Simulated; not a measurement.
Geometry (Å), basis def2-TZVPD:
```xyz
5

C      0.04224    -0.56967     0.04211
O     -0.04487     0.78779    -0.03502
H      1.07434    -0.94370    -0.01301
H     -0.49480    -0.99234     0.90297
H     -0.47409    -0.94826    -0.86250
```

Output of a run of the program:

```
Functional definition: r2SCAN
integrals: 0.02 GiB planned
511 factors; their error is unknown
mean field: 0.30 GiB planned
mean field evaluation 1: about -3113.0645 eV, gradient 4.0e1 eV
mean field evaluation 2: about -3109.0723 eV, gradient 5.0e1 eV
mean field evaluation 4: about -3119.6702 eV, gradient 4.8e0 eV
mean field evaluation 8: about -3119.7453 eV, gradient 2.7e-1 eV
mean field evaluation 16: about -3119.7455 eV, gradient 3.3e-5 eV
mean field -3119.74553842 eV, -114.6485338976 hartree, gradient 3.3e-5 eV, S^2 2.012456; 0 other end points of the search recorded, 0 dependent functions left out
reference -3119.74554804 eV, -114.6485342510 hartree; 9, 7 occupied and 95, 97 virtual orbitals, 511 factors
Total energy: -3119.74554804 eV, -114.6485342510 hartree
```

Problem. Write an input that produces this run.

Solution. Several could match; the one computed here: 
Input:
```yaml
crystal:
  periodic: [false, false, false]
  atoms:
    - {symbol: C, position_ang: [0.04224489, -0.56967492, 0.04211330]}
    - {symbol: O, position_ang: [-0.04486502, 0.78779394, -0.03501777]}
    - {symbol: H, position_ang: [1.07433732, -0.94369547, -0.01301193]}
    - {symbol: H, position_ang: [-0.49479825, -0.99234206, 0.90297455]}
    - {symbol: H, position_ang: [-0.47408828, -0.94826445, -0.86250030]}
basis:
  gaussian:
    orbitals: def2-TZVPD
hamiltonian:
  xc: {name: r2SCAN}
total_charge: 1
magnetization: {spin_polarized: true, initial_magnetization: 2}
```
